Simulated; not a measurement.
C3H4FNO, SMILES `N#CCOCF`, relaxed with RKS PBE-D4/def2-SVP from a rough embedded geometry. The force threshold is 0.03 eV/Å; the program also tests the step.

Charge 0, multiplicity 1.

Start:

```xyz
10

N     1.824    2.411   -1.291
C     1.373    1.433   -0.835
C     0.786    0.208   -0.274
O    -0.732    0.368   -0.147
C    -1.253   -0.706    0.540
F    -0.815   -1.866    0.021
H     1.146    0.046    0.747
H     0.956   -0.651   -0.876
H    -2.330   -0.608    0.498
H    -0.955   -0.635    1.617
```

```json
{"step": "1", "energy (eV)": "-9411.0279", "largest force (eV/Å)": "2.664", "largest move (Å)": "0.000"}
{"step": "2", "energy (eV)": "-9411.2554", "largest force (eV/Å)": "1.661", "largest move (Å)": "0.118"}
{"step": "3", "energy (eV)": "-9411.3332", "largest force (eV/Å)": "0.274", "largest move (Å)": "0.114"}
{"step": "4", "energy (eV)": "-9411.3395", "largest force (eV/Å)": "0.123", "largest move (Å)": "0.014"}
{"step": "5", "energy (eV)": "-9411.3401", "largest force (eV/Å)": "0.036", "largest move (Å)": "0.003"}
{"step": "6", "energy (eV)": "-9411.3402", "largest force (eV/Å)": "0.036", "largest move (Å)": "0.007"}
{"step": "7", "energy (eV)": "-9411.3403", "largest force (eV/Å)": "0.010", "largest move (Å)": "0.008"}
```

End:

```xyz
10

N     1.767    2.408   -1.320
C     1.310    1.445   -0.837
C     0.761    0.230   -0.231
O    -0.658    0.302   -0.218
C    -1.250   -0.699    0.531
F    -1.037   -1.947   -0.030
H     1.171    0.134    0.806
H     1.116   -0.655   -0.807
H    -2.339   -0.483    0.534
H    -0.841   -0.735    1.572
```

Hardware: 4 threads of an Arm Neoverse V2 on a shared host. Wall time 7 s, peak host memory 0.15 GiB.
